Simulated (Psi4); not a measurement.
# B3LYP/aug-cc-pVTZ run of H3O+ (SMILES [OH3+])

What is the vertical singlet–triplet gap of H3O+ at B3LYP/aug-cc-pVTZ? 

Program for the calculation: Psi4 1.11.

### 1 The structure to begin with

H3O+ has 4 atoms, charge +1, and is taken as a singlet. SMILES: `[OH3+]`. Geometry: relaxed at PBE0-D4/def2-TZVP.

Bond lengths: O1–H2 0.978 Å, O1–H3 0.978 Å, O1–H4 0.978 Å. Angles: H2–O1–H3 113.0°, H2–O1–H4 113.0°, H3–O1–H4 113.0°.

### 2 Energy and forces at B3LYP/aug-cc-pVTZ

calc.inp

```
memory 2.2 GB

molecule system {
  1 1
  O
  H 1 R2
  H 1 R3 2 A3
  H 1 R4 2 A4 3 D4

  R2 = 0.978205
  R3 = 0.978205
  A3 = 113.02582
  R4 = 0.978188
  A4 = 113.01489
  D4 = -129.94022
  units angstrom
  symmetry c1
  no_reorient
  no_com
}

set globals {
  basis                aug-cc-pVTZ
  puream               true
  e_convergence        1e-09
  d_convergence        1e-08
  scf_type             pk
  dft_radial_points    99
  dft_spherical_points 590
}

result, w = gradient('b3lyp', return_wfn=True)
print_variables()
```

The run is started by

```
$ psi4 -i calc.inp -o calc.out -n 1
```

calc.out:

```text
[...]
  Running in c1 symmetry.
[...]
  Nuclear repulsion =   13.956305618847713
[...]
  Multiplicity = 1
[...]
  Nalpha       = 5
  Nbeta        = 5
[...]
    Number of basis functions: 115
[...]
   @RKS iter   1:   -76.64670183255002    1.65515e-01   4.79118e-03 ADIIS/DIIS
[...]
   @RKS iter   7:   -76.73850629740960   -2.26407e-10   7.17752e-09 DIIS
[...]
    Orbital Energies [Eh]
    ---------------------
    Doubly Occupied:
       1A    -19.568192     2A     -1.456311     3A     -0.944311
       4A     -0.944281     5A     -0.748481
[...]
  @RKS Final Energy:   -76.73850629740960
   => Energetics <=
    Nuclear Repulsion Energy =             13.9563056188477130
    One-Electron Energy =                -128.5993471596119662
    Two-Electron Energy =                  45.5220831856272454
    DFT Exchange-Correlation Energy =      -7.6175479422725889
    Empirical Dispersion Energy =           0.0000000000000000
    VV10 Nonlocal Energy =                  0.0000000000000000
    Total Energy =                        -76.7385062974096144
[...]
 Multipole Moments:
 ------------------------------------------------------------------------------------
     Multipole            Electronic (a.u.)      Nuclear  (a.u.)        Total (a.u.)
 ------------------------------------------------------------------------------------
 L = 1.  Multiply by 2.5417464519 to convert [e a0] to [Debye]
 Dipole X            :          0.0237807           -0.5440757           -0.5202950
 Dipole Y            :         -0.0110760            0.2540071            0.2429311
 Dipole Z            :         -0.0073136            0.1679938            0.1606802
 Magnitude           :                                                    0.5962722
[...]
  -Total Gradient:
     Atom            X                  Y                   Z
    ------   -----------------  -----------------  -----------------
       1       -0.001573447194     0.000737743000     0.000496973666
       2        0.000123996853    -0.000071435771    -0.001732435905
       3        0.000119011726    -0.001624788185     0.000608397556
       4        0.001330205020     0.000958602955     0.000627204646
[...]
```

It took 19 s on 1 thread of Intel Xeon Platinum 8375C at 2.90GHz (Ice Lake), shared host; peak memory 0.77 GiB.

### 3 The triplet at the same level

h3o.xyz

```xyz
4
H3O
O      0.181970    -0.056700    -0.052760
H      0.219060     0.918440     0.015140
H     -0.408890    -0.368290    -0.767380
H      0.007860    -0.493450     0.805020
```

h3o_ase.py

```python
import numpy as np
from ase.calculators.psi4 import Psi4
from ase.io import read

mol = read('h3o.xyz')
calc = Psi4(atoms=mol, method='b3lyp', basis='aug-cc-pVTZ', memory='2200MB', num_threads=1, charge=1, multiplicity=3, label='calc', reference='uks')
calc.psi4.set_options({'puream': True, 'e_convergence': 1e-09, 'd_convergence': 1e-08, 'scf_type': 'pk', 'dft_radial_points': 99, 'dft_spherical_points': 590, 'maxiter': 100})
mol.calc = calc

forces = mol.get_forces()
print(f'energy: {mol.get_potential_energy():.6f} eV')
print('forces / eV A^-1')
print(np.round(forces, 5))
```

The run is started by

```
$ python h3o_ase.py
```

calc.dat:

```text
[...]
  Running in c1 symmetry.
[...]
  Nuclear repulsion =   13.956307360664804
[...]
  Multiplicity = 3
[...]
  Nalpha       = 6
  Nbeta        = 4
[...]
    Number of basis functions: 115
[...]
   @UKS iter   1:   -76.31893299074844    4.93284e-01   1.51831e-03 ADIIS/DIIS
[...]
   @UKS iter   9:   -76.33951004516827   -1.06297e-11   5.24626e-09 DIIS
[...]
   @S^2 Observed:                2.001325437E+00
[...]
    Orbital Energies [Eh]
    ---------------------
    Alpha Occupied:
       1A    -19.799430     2A     -1.656120     3A     -1.104170
       4A     -1.104145     5A     -1.015051     6A     -0.411128
    Alpha Virtual:
       7A     -0.273322     8A     -0.273319     9A     -0.172589
      10A     -0.150494    11A     -0.150487    12A     -0.125111
      13A     -0.082663    14A     -0.082653    15A     -0.066618
      16A     -0.062957    17A     -0.062954    18A      0.035927
      19A      0.073317    20A      0.073321    21A      0.074123
      22A      0.084716    23A      0.096679    24A      0.096680
      25A      0.174699    26A      0.174703    27A      0.235849
[...]
  @UKS Final Energy:   -76.33951004516827
   => Energetics <=
    Nuclear Repulsion Energy =             13.9563073606648036
    One-Electron Energy =                -126.6348866146285559
    Two-Electron Energy =                  43.8552436885045722
    DFT Exchange-Correlation Energy =      -7.5161744797090924
    Empirical Dispersion Energy =           0.0000000000000000
    VV10 Nonlocal Energy =                  0.0000000000000000
    Total Energy =                        -76.3395100451682680
[...]
 Multipole Moments:
 ------------------------------------------------------------------------------------
     Multipole            Electronic (a.u.)      Nuclear  (a.u.)        Total (a.u.)
 ------------------------------------------------------------------------------------
 L = 1.  Multiply by 2.5417464519 to convert [e a0] to [Debye]
 Dipole X            :          0.5017985           -0.5737000           -0.0719015
 Dipole Y            :         -0.1563954            0.1787591            0.0223636
 Dipole Z            :         -0.1454420            0.1663531            0.0209112
 Magnitude           :                                                    0.0781488
[...]
  -Total Gradient:
     Atom            X                  Y                   Z
    ------   -----------------  -----------------  -----------------
       1       -0.010689525138     0.003335869169     0.003097230698
       2       -0.033899538933    -0.121590369327    -0.000704555682
       3        0.050202868649     0.050746214843     0.104100252564
       4       -0.005614014899     0.067508401379    -0.106492866880
[...]
```

The script printed:

```text
energy: -2077.303877 eV
forces / eV A^-1
[[ 0.54968 -0.17154 -0.15927]
 [ 1.74318  6.25243  0.03623]
 [-2.58154 -2.60948 -5.35305]
 [ 0.28868 -3.47142  5.47608]]
```

It took 31 s on 1 thread of Intel Xeon Platinum 8375C at 2.90GHz (Ice Lake), shared host; peak memory 0.78 GiB.

### 4 Outcome

Level: B3LYP/aug-cc-pVTZ.

| quantity | value |
| --- | --- |
| singlet: total energy | -76.73851 Eh |
| singlet: HOMO energy | -20.37 eV |
| singlet: LUMO energy | -7.69 eV |
| singlet: HOMO–LUMO gap | 12.67 eV |
| singlet: largest force on an atom | 0.093 eV/Å |
| triplet: total energy | -76.33951 Eh |
| triplet: HOMO energy (highest over α and β) | -11.19 eV |
| triplet: ⟨S²⟩ | 2.001 |
| triplet: largest force on an atom | 6.491 eV/Å |
| vertical energy of the triplet above the singlet | 10.857 eV |

At this shape the triplet lies 10.86 eV (250 kcal/mol) above the singlet.
